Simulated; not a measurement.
Species: C₄H₆, SMILES `C=C=CC` (charge 0, multiplicity 1).

**Question.** Give a relaxed geometry from PBE0-D3(BJ)/def2-TZVP.

**Answer.** the end point of this relaxation (outside a Z-matrix the atoms follow the SMILES, hydrogens last).
Cartesian coordinates (Å) in one orientation:
```xyz
10

C      1.958     0.698     0.281
C      0.880     0.072    -0.092
C     -0.200    -0.551    -0.462
C     -1.576    -0.255     0.051
H      2.547     0.353     1.124
H      2.304     1.585    -0.241
H     -0.102    -1.347    -1.198
H     -1.559     0.555     0.779
H     -2.242     0.030    -0.769
H     -2.011    -1.139     0.526
```
